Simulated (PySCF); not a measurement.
# BOF + HCl → BOCl + HF

Level: PBE0 in the def2-TZVP basis family, all electrons, no relativity, computed in PySCF with density fitting; open shells unrestricted.

```json
{"species": "BOF", "state and structure": "singlet, C∞v, B–F 1.282 Å, B–O 1.206 Å; F–B–O 180.0°", "E (Eh)": "-199.87926", "ZPE (kJ/mol)": "25.1", "H(298 K) − H(0) (kJ/mol)": "9.9", "S° (J/(mol K))": "224.6"}
{"species": "HCl", "state and structure": "singlet, C∞v, H–Cl 1.279 Å", "E (Eh)": "-460.66440", "ZPE (kJ/mol)": "17.9", "H(298 K) − H(0) (kJ/mol)": "8.7", "S° (J/(mol K))": "186.6"}
{"species": "BOCl", "state and structure": "singlet, C∞v, B–Cl 1.681 Å, B–O 1.204 Å; Cl–B–O 180.0°", "E (Eh)": "-560.13955", "ZPE (kJ/mol)": "21.3", "H(298 K) − H(0) (kJ/mol)": "10.5", "S° (J/(mol K))": "236.3"}
{"species": "HF", "state and structure": "singlet, C∞v, H–F 0.920 Å", "E (Eh)": "-100.39188", "ZPE (kJ/mol)": "24.9", "H(298 K) − H(0) (kJ/mol)": "8.7", "S° (J/(mol K))": "173.6"}
```

Task: What is the electronic reaction energy?

Result: At PBE0/def2-TZVP, ΔE = 32.1 kJ/mol from the differences of the total energies times 2625.5, uphill. 

Task: Add zero-point, thermal and entropy terms for 298.15 K and 1 bar.

Result: ΔZPE = 3.2 and Δ[H(298) − H(0)] = 0.6 kJ/mol give ΔH° = 35.9 kJ/mol. ΔS° = -1.3 J/(mol K), so ΔG° = 35.9 − 298.15 × (-0.0013) = 36 kJ/mol and log₁₀K = -6.4.

The structures come from searches over a few start shapes, so lower isomers are not excluded.

Cost: 4 timed runs behind this (inputs of 2 to 3 atoms) took 1.6 to 15 s of wall time each, on 1 to 2 threads of various Arm Neoverse and Intel Xeon processors. The hosts were shared, so the times are rough.
